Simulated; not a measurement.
Reactions of C$_{2}$H$_{5}$NO$_{3}$ (`NC(=O)C(O)O`).

Computed with an electronic-structure code on PBE0-D4/def2-TZVP structures; ΔE is electronic, products minus reactants. CCSD(T)/CBS adds triple-zeta CCSD(T) − MP2 to the extrapolated MP2 energy (def2 sets, frozen cores). This one scheme is used for every species, atoms too. No spin–orbit coupling; open shells (•) take unrestricted orbitals. Spin–orbit coupling would lower the free atoms: a little for C, O. One conformer a species, not always the lowest.

Task: Order these by ΔE at CCSD(T)/CBS, lowest first. (Best estimate.)
A. `NC(=O)C(O)O` + CH₃SH → `CSC(O)O` + `NC=O`
B. `NC(=O)C(O)O` + NH₃ → `NC(N)=O` + `OCO`
C. `NC(=O)C(O)O` + CH₃NH₂ → `CNC(N)=O` + `OCO`
D. `NC(=O)C(O)O` + H₂ → `NC(=O)CO` + H₂O
E. `NC(=O)C(O)O` → 2 C• + 5 H• + N• + 3 O•
F. `NC(=O)C(O)O` + ethane → `CCC(O)O` + `NC=O`

Result: D (-63.9 kJ/mol), C (-21.9 kJ/mol), B (-3.9 kJ/mol), F (+16.1 kJ/mol), A (+30.9 kJ/mol), E (+4494.4 kJ/mol).

Largest T1 diagnostic: 0.016, for `NC=O`.

Wall times of runs on species here: PBE0-D4/def2-TZVP vibrational analysis (9 runs), 0.15 to 82 s each. They ran on 2 to 4 threads of various AMD EPYC, Arm Neoverse and Intel Xeon processors (where recorded). Some shared hosts; development build.
